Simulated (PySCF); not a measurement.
Input of a run (PBE0-D3(BJ)/def2-SVP geometry optimisation, gas phase (PySCF 2.14.0)), started from GFN2-xTB:
```
{"job": {"xc": "PBE0", "basis": "def2-SVP", "d3": "d3bj", "grid": 1, "kind": "geom"}, "charge": 0, "multiplicity": 1}
N      2.230972    -0.688228     0.075756
C      1.195809    -0.204011     0.149122
C     -0.057010     0.424258     0.249978
C     -1.163305    -0.209521    -0.022063
O     -2.138774    -0.776875    -0.262664
H     -0.064569     1.456368     0.561307
```

Output (energies in Eh, forces in Eh/bohr):
```
step   0  E = -244.37715629  max force = 0.035170
step   1  E = -244.37926986  max force = 0.002442
step   2  E = -244.37930167  max force = 0.000959
step   3  E = -244.37931091  max force = 0.000858
step   4  E = -244.37930835  max force = 0.000358
step   5  E = -244.37930872  max force = 0.000227
optimisation converged
```

Q: Summarise the run.

A: The energy falls by 1.4 kcal/mol over 6 energy and gradient evaluations, the largest force component goes from 0.0352 to 2.3e-04 Eh/bohr, and the atoms move by 0.034 Å rms after alignment. The bond that changes most is C3=C4 (outer carbon of cumulated double bonds to central carbon of a ketene), which lengthens by 0.027 Å. Bonds longer at the end by more than 0.005 Å: 4 of 5; shorter: 0. Among the angles that change most is C2–C3–H6, from 117.1° to 121.1°. The energy rose by more than 1e-6 Eh at step 4. The first step brought 98 % of the lowering.

Q: What are the final bond lengths?

A: N1≡C2 1.161 Å, C2–C3 1.415 Å, C3=C4 1.330 Å, C4=O5 1.151 Å, C3–H6 1.095 Å. Numbering counts from 1 in the input's order; the species is cyanoketene, `N#CC=C=O`.

The run used 75 basis functions and 41 SCF cycles in all.

No PBE0-D3(BJ)/def2-SVP frequencies stand behind this structure, so it isn't proved a minimum.

The PBE0-D3(BJ)/def2-SVP geometry optimisation behind this (6 atoms in its input) needed 8.1 s (wall time) on one thread (processor not recorded).
